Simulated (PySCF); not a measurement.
# The first ionisation energy along the noble gases

Calculated with PySCF 2.14 from differences of total energies of unrestricted determinants, without spin-orbit coupling. Values in eV. The last column holds reference values (NIST; (s) semi-empirical, (t) theoretical, else measured). Unmarked ones compare directly (S terms, centres of terms, or small fine structure); those marked * lie between the lowest fine-structure levels and include a spin-orbit shift.

| element | configurations | PBE0 | SCS-MP2 (valence) | MP2 (valence and next inner shell) | SCS-MP2 (valence and next inner shell) | CCSD(T) (valence and next inner shell) | CCSD (valence) | reference |
| --- | --- | --- | --- | --- | --- | --- | --- | --- |
| Ne (aug-cc-pwCVDZ, non-relativistic) | [Ne] → [He] 2s2 2p5 | 21.575 | 21.471 | 21.630 | 21.478 | 21.432 | 21.385 | 21.597 |
| Ar (aug-cc-pwCVDZ, non-relativistic) | [Ar] → [Ne] 3s2 3p5 | 15.803 | 15.566 | 15.679 | 15.573 | 15.518 | 15.491 | 15.819 |
| Kr (aug-cc-pwCVDZ-PP with ECP10MDF, ECP) | [Kr] → [Ar] 3d10 4s2 4p5 | 14.116 | 13.875 | 14.022 | 13.917 | 13.882 | 13.839 | 14.222 |
| Xe (aug-cc-pwCVDZ-PP with ECP28MDF, ECP) | [Xe] → [Kr] 4d10 5s2 5p5 | 12.479 | 12.191 | 12.353 | 12.252 | 12.210 | 12.167 | 12.565 |
| Rn (aug-cc-pwCVDZ-PP with ECP60MDF, ECP) | [Rn] → [Xe] 4f14 5d10 6s2 6p5 | 11.757 | 11.447 | 11.638 | 11.532 | 11.505 | 11.453 | 10.748 * |

```json
{"method": "PBE0", "elements": "4", "mean error (eV)": "-0.057", "mean absolute error (eV)": "0.057", "largest error (eV)": "-0.106"}
{"method": "SCS-MP2 (valence)", "elements": "4", "mean error (eV)": "-0.275", "mean absolute error (eV)": "0.275", "largest error (eV)": "-0.375"}
{"method": "MP2 (valence and next inner shell)", "elements": "4", "mean error (eV)": "-0.130", "mean absolute error (eV)": "0.147", "largest error (eV)": "-0.213"}
{"method": "SCS-MP2 (valence and next inner shell)", "elements": "4", "mean error (eV)": "-0.246", "mean absolute error (eV)": "0.246", "largest error (eV)": "-0.313"}
{"method": "CCSD(T) (valence and next inner shell)", "elements": "4", "mean error (eV)": "-0.290", "mean absolute error (eV)": "0.290", "largest error (eV)": "-0.356"}
{"method": "CCSD (valence)", "elements": "4", "mean error (eV)": "-0.330", "mean absolute error (eV)": "0.330", "largest error (eV)": "-0.398"}
```

Errors include the incompleteness of the basis and the frozen core.

"Valence" correlates the outer s and p shells and, in groups 3 to 12 and the f block, the outer d or f shell, open or full, or the next shell where the ion has no valence electron left; the wider scheme adds the next inner shell.
